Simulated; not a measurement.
Job for the program: R-revPBE/def2-TZVPPD on CH2O (SMILES C=O). Files ending in .json are basis or fitting sets from the Basis Set Exchange.

Input:
```yaml
crystal:
  periodic: [false, false, false]
  atoms:
    - {symbol: C, position_ang: [0.31994435, 0.05486482, 3.72837051]}
    - {symbol: O, position_ang: [-0.84705071, -0.07755054, 3.47485930]}
    - {symbol: H, position_ang: [1.08331487, 0.13731841, 2.93258902]}
    - {symbol: H, position_ang: [0.68544865, 0.10057601, 4.77070893]}
basis:
  gaussian:
    orbitals: def2-TZVPPD.json
hamiltonian:
  xc: {name: revPBE}
scf: {lower_state_search: off}
```

It printed:

```
WARN dft: RAYON_NUM_THREADS=1 ignored (pool sized by the plan → 1); use --threads N
Functional definition: revPBE
these checks for a lower state are left out or cut short: stability, starts, cluster_reference, orbital_swaps, neighbouring_geometries, increment
integrals: 0.02 GiB planned
476 factors; their error is unknown
mean field: 0.23 GiB planned
mean field evaluation 1: about -3112.4453 eV, gradient 4.5e1 eV
mean field evaluation 2: about -3097.9444 eV, gradient 9.6e1 eV
mean field evaluation 4: about -3116.2488 eV, gradient 4.6e0 eV
mean field evaluation 8: about -3116.2944 eV, gradient 2.0e-2 eV
mean field evaluation 16: about -3116.2803 eV, gradient 5.9e-6 eV
mean field -3116.28026351 eV, -114.5211873932 hartree, gradient 5.9e-6 eV, S^2 0.000000; 0 other end points of the search recorded, 0 dependent functions left out
reference -3116.28031239 eV, -114.5211891897 hartree; 8, 8 occupied and 103, 103 virtual orbitals, 476 factors
Total energy: -3116.28031239 eV, -114.5211891897 hartree
Checks for a lower state left out: stability, starts, cluster_reference, orbital_swaps, neighbouring_geometries, increment
```

The calculation finished and met its thresholds.

Cost: very roughly 0.4 core-seconds.
